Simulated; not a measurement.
CN, quartet: reading a ladder of total energies

Geometry: a PBE0/def2-TZVP stationary point for this spin.

```yaml
atoms:
  - { symbol: N, position_ang: [0.0000, 0.0000, 0.0000] }
  - { symbol: C, position_ang: [0.0000, 0.0000, 1.3395] }
```

Basis 6-31G. Correlated methods freeze the noble-gas cores, which leaves 9 electrons in 16 orbitals. Prefix R: restricted or restricted open-shell reference.

Full CI is exact within this basis and frozen core; it isn't the basis-set limit.

The determinant fills πx and πy unequally, so it is a mixture of Σ and Δ, which weighs on every level built on one determinant.

Runs differ by some tens of microhartree through their thresholds and, for an open shell, their frozen cores, so steps under 0.03 kcal/mol mean nothing.

```tsv
level	total energy (hartree)
RHF	-92.011630
RMP2	-92.152230
RCCSD*	-92.183964
RCCSD(T)*	-92.197251
RCCSDT*	-92.205945
RCCSDT(Q)*	-92.208769
RCCSDTQ*	-92.207256
full CI	-92.207347
```

What is the correlation energy at full CI, and what share of it do RMP2 and RCCSD(T) recover?

E(corr) = -92.207347 − (-92.011630) = -0.195717 hartree = -5.326 eV. RMP2: -0.140600 / -0.195717 = 71.84 %. RCCSD(T): -0.185621 / -0.195717 = 94.84 %.

By how many kcal/mol does RCCSD(T) miss full CI (1 hartree = 627.509 kcal/mol), and which steps make up the rest?

-92.197251 − (-92.207347) = 0.010096 hartree = 6.34 kcal/mol. Steps: RCCSDT − RCCSD(T) = -5.46, RCCSDT(Q) − RCCSDT = -1.77, RCCSDTQ − RCCSDT(Q) = 0.95, full CI − RCCSDTQ = -0.06 kcal/mol. With more than one leading determinant such errors change with state and geometry, and needn't cancel in differences.

An asterisk marks runs whose energy the program itself flagged as in doubt.

Cost: 23 timed runs behind this (inputs of 2 atoms) took 0.39 to 62 s of wall time each (median 1.6 s), on one thread of Arm Neoverse V1. Of these: PBE0/6-31G, 0.75 s; CCSD(T)/6-31G (2 runs), 1.1 to 1.9 s each; PBE/6-31G, 1.8 s; CCSDT(Q)/6-31G (2 runs), 4.2 to 8.5 s each; CCSDTQ/6-31G (2 runs), 39 to 62 s each. Launch command: `dft run in.yaml --threads 1 --pin off --events-out ev --progress --plain --max-ram 2393MiB`. This isn't a like-for-like benchmark. The hosts were shared, so the times are rough. The program was a development build.
